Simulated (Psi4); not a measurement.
# U-revPBE/cc-pVTZ run of SiH3 (silyl radical)

Aim: the vertical ionisation energy of SiH3 (silyl radical) at U-revPBE/cc-pVTZ, from 2 runs. 

The results are computed with Psi4 1.11.

## Step 1: Starting point

The species is SiH3 (4 atoms), meant as a doublet with charge 0. As SMILES, `[SiH3]`. The coordinates come from a PBE0-D4/def2-TZVP relaxation.

Bond lengths: Si1–H2 1.486 Å, Si1–H3 1.486 Å, Si1–H4 1.486 Å. Angles: H2–Si1–H3 111.2°, H2–Si1–H4 111.2°, H3–Si1–H4 111.2°.

## Step 2: Energy and forces at U-revPBE/cc-pVTZ

Input file job.in:

```
memory 1.6 GB

molecule geom {
  0 2
  Si     0.293780    -0.026900    -0.164030
  H      0.559150     0.665300     1.123900
  H     -0.224040    -1.401650     0.060130
  H     -0.628890     0.763250    -1.019990
  symmetry c1
}

set {
  basis                cc-pVTZ
  reference            uks
  puream               true
  e_convergence        1e-09
  d_convergence        1e-08
  scf_type             pk
  dft_radial_points    99
  dft_spherical_points 590
  maxiter              100
}

energy_value, wavefunction = gradient("revpbe", return_wfn=True)
oeprop(wavefunction, "MULLIKEN_CHARGES", "QUADRUPOLE", "WIBERG_LOWDIN_INDICES")
```

The run is started by

```sh
psi4 -n 1 job.in job.out
```

job.out:

```text
[...]
  Running in c1 symmetry.
[...]
  Nuclear repulsion =   15.603296005737015
[...]
  Multiplicity = 2
[...]
  Nalpha       = 9
  Nbeta        = 8
[...]
    Number of basis functions: 76
[...]
   @UKS iter   1:  -291.12595390806706   -2.65661e-01   4.13047e-03 ADIIS/DIIS
[...]
   @UKS iter  10:  -291.18016021372625   -6.25278e-13   1.20014e-09 DIIS
[...]
   @S^2 Observed:                7.533068944E-01
[...]
  @UKS Final Energy:  -291.18016021372625
   => Energetics <=
    Nuclear Repulsion Energy =             15.6032960057370147
    One-Electron Energy =                -433.6308645110275393
    Two-Electron Energy =                 148.7500913641732154
    DFT Exchange-Correlation Energy =     -21.9026830726089727
    Empirical Dispersion Energy =           0.0000000000000000
    VV10 Nonlocal Energy =                  0.0000000000000000
    Total Energy =                       -291.1801602137262535
[...]
  -Total Gradient:
     Atom            X                  Y                   Z
    ------   -----------------  -----------------  -----------------
       1       -0.003483248762     0.000318485700     0.001943932322
       2       -0.000914477245    -0.002179421940    -0.004025233657
       3        0.001559812370     0.004349297332    -0.000665080802
       4        0.002838307292    -0.002488386648     0.002746134744
[...]
 Multipole Moments:
 ------------------------------------------------------------------------------------
     Multipole            Electronic (a.u.)      Nuclear  (a.u.)        Total (a.u.)
 ------------------------------------------------------------------------------------
 L = 1.  Multiply by 2.5417464519 to convert [e a0] to [Debye]
 Dipole X            :          0.9981892           -0.9933632            0.0048260
 Dipole Y            :         -0.0914012            0.0909574           -0.0004438
 Dipole Z            :         -0.5573469            0.5546458           -0.0027011
 Magnitude           :                                                    0.0055483
 L = 2.  Multiply by 1.3450342976 to convert [e a0^2] to [Debye ang]
 Quadrupole XX       :        -16.0305409            4.0171024          -12.0134385
 Quadrupole XY       :         -0.5954853            0.6158799            0.0203947
[...]
  Mulliken Charges: (a.u.)
   Center  Symbol    Alpha    Beta     Spin     Total
       1    SI     7.45018  6.47850  0.97168  0.07132
       2     H     0.51661  0.50717  0.00944 -0.02377
       3     H     0.51661  0.50717  0.00944 -0.02377
       4     H     0.51661  0.50717  0.00944 -0.02377
   Total alpha =  9.00000, Total beta =  8.00000, Total charge = -0.00000
  Wiberg Bond Indices using Orthogonal Lowdin Orbitals:
  Total Bond Index:
  Irrep: 1 Size: 4 x 4
[...]
```

Wall time 11 s (1 thread of Intel Xeon 6975P-C (Granite Rapids), shared host); peak memory 0.94 GiB.

## Step 3: The singlet cation at the same level

Input file input.inp:

```
memory 1.6 GB

molecule system {
  1 1
  Si
  H 1 1.486044
  H 1 1.486043 2 111.24813
  H 1 1.486043 3 111.24925 2 -124.63993
  symmetry c1
}

set basis cc-pVTZ
set puream true
set e_convergence 1e-09
set d_convergence 1e-08
set scf_type pk
set dft_radial_points 99
set dft_spherical_points 590

gradient('revpbe')
print_variables()
```

The run is started by

```sh
psi4 input.inp input.out -n 1
```

input.out:

```text
[...]
  Running in c1 symmetry.
[...]
  Nuclear repulsion =   15.603294462605398
[...]
  Multiplicity = 1
[...]
  Nalpha       = 8
  Nbeta        = 8
[...]
    Number of basis functions: 76
[...]
   @RKS iter   1:  -290.82843483891418    3.18580e-02   2.96626e-03 ADIIS/DIIS
[...]
   @RKS iter   8:  -290.85381237398570   -1.14198e-10   5.29439e-09 DIIS
[...]
    Orbital Energies [Eh]
    ---------------------
    Doubly Occupied:
       1A    -65.792829     2A     -5.406888     3A     -3.821971
       4A     -3.807193     5A     -3.807193     6A     -0.765853
       7A     -0.589139     8A     -0.589138
[...]
  @RKS Final Energy:  -290.85381237398570
   => Energetics <=
    Nuclear Repulsion Energy =             15.6032944626053975
    One-Electron Energy =                -428.3089194395768686
    Two-Electron Energy =                 143.4823776190020794
    DFT Exchange-Correlation Energy =     -21.6305650160163125
    Empirical Dispersion Energy =           0.0000000000000000
    VV10 Nonlocal Energy =                  0.0000000000000000
    Total Energy =                       -290.8538123739857042
[...]
 Multipole Moments:
 ------------------------------------------------------------------------------------
     Multipole            Electronic (a.u.)      Nuclear  (a.u.)        Total (a.u.)
 ------------------------------------------------------------------------------------
 L = 1.  Multiply by 2.5417464519 to convert [e a0] to [Debye]
 Dipole X            :         -1.2330741            0.9632563           -0.2698178
 Dipole Y            :         -0.6468271            0.5052899           -0.1415372
 Dipole Z            :         -0.4425112            0.3456811           -0.0968301
 Magnitude           :                                                    0.3197038
[...]
  -Total Gradient:
     Atom            X                  Y                   Z
    ------   -----------------  -----------------  -----------------
       1       -0.046445926702    -0.024363925262    -0.016668437663
       2        0.017917228324     0.009398820300    -0.003097471824
       3        0.017916904506     0.000519095278     0.009882927626
       4        0.010611546198     0.014445859738     0.009882819395
[...]
```

Run time: 8.1 s. Hardware: 1 thread of Intel Xeon 6975P-C (Granite Rapids), shared host; peak memory 0.94 GiB.

## Step 4: Results

Level: U-revPBE/cc-pVTZ.

```
                                          quantity          value
                        doublet SiH3: total energy  -291.18016 Eh
                       doublet SiH3: dipole moment         0.01 D
  doublet SiH3: HOMO energy (highest over α and β)       -5.31 eV
   doublet SiH3: LUMO energy (lowest over α and β)       -3.33 eV
                                doublet SiH3: ⟨S²⟩          0.753
            doublet SiH3: largest force on an atom     0.240 eV/Å
                      singlet cation: total energy  -290.85381 Eh
                       singlet cation: HOMO energy      -16.03 eV
                       singlet cation: LUMO energy      -12.17 eV
                     singlet cation: HOMO–LUMO gap        3.86 eV
          singlet cation: largest force on an atom     2.830 eV/Å
vertical ionisation energy (to the singlet cation)       8.880 eV
```

The vertical ionisation energy comes to 8.88 eV (857 kJ/mol). 
